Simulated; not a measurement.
Input:

Input:
```yaml
crystal:
  periodic: [false, false, false]
  atoms:
    - {symbol: C, position_ang: [-0.00249506, -0.18103343, -0.63080535]}
    - {symbol: C, position_ang: [-0.00554172, 0.12878920, 0.57907089]}
    - {symbol: H, position_ang: [-0.00852693, -0.44020320, -1.64496485]}
    - {symbol: O, position_ang: [-0.00645553, 0.42126585, 1.72005890]}
basis:
  gaussian:
    orbitals: def2-TZVP
hamiltonian:
  xc: b3lyp
  dispersion: d3bj
magnetization: {spin_polarized: true, initial_magnetization: 1}
relax: {f_tol: 0.002, max_steps: 150}
```

What final total energy does it print?

-151.99497 Eh (B3LYP-D3(BJ)/def2-TZVP). The basis has 99 functions.
